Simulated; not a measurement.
Born–Oppenheimer molecular dynamics of F₂H₂Si (5 atoms, charge 0, multiplicity 1). It goes on from the last frame of an earlier run, with new velocities.

Level of theory: RKS PBE0/6-31G* in the program.

```yaml
ensemble: NVT, Langevin thermostat
time_step: 0.5 fs
steps_asked: 250
set_temperature: 500 K
friction: 0.05 /fs
seed: 280293
```

First frame:

```xyz
5
Properties=species:S:1:pos:R:3
Si 0.025 -0.006 0.003
H -0.017 0.094 1.499
F 1.507 -0.028 -0.507
F -0.811 1.296 -0.529
H -0.614 -1.124 -0.624
```

Task: What does the run give?

Result: The run went to its last step.

| Property | Result |
| --- | --- |
| steps done | 250 |
| time covered | 125 fs |
| mean temperature over the second half | 571 K |
| spread of the potential energy over the second half | 17.9 meV per atom |
| mean potential energy of the second half above the start | 27.1 meV per atom |

The mean temperature of the second half is 14 % above the set value. A run of 0.12 ps of so small a system gives no equilibrium averages.

Task: What happens to the structure?

Result: The same pairs are bonded in the first frame and the last. Pairs count as bonded within 1.25 times the sum of covalent radii (0.12 Å more for H–H). This is one draw of velocities; another would differ in detail.

Task: How do temperature and energy run in time?

Result: 
| time (fs) | T (K) | potential energy less start (eV) |
| --- | --- | --- |
| 0 | 400 | 0.000 |
| 10 | 320 | 0.306 |
| 20 | 782 | 0.142 |
| 30 | 509 | 0.149 |
| 40 | 747 | 0.007 |
| 50 | 492 | 0.103 |
| 60 | 192 | 0.138 |
| 70 | 648 | -0.005 |
| 80 | 625 | 0.139 |
| 90 | 718 | 0.184 |
| 100 | 661 | 0.189 |
| 110 | 400 | 0.256 |
| 120 | 531 | -0.005 |

Time of the run: 4.9 min on 1 thread of Arm Neoverse V1, with other jobs on the host, peak memory 0.095 GiB.
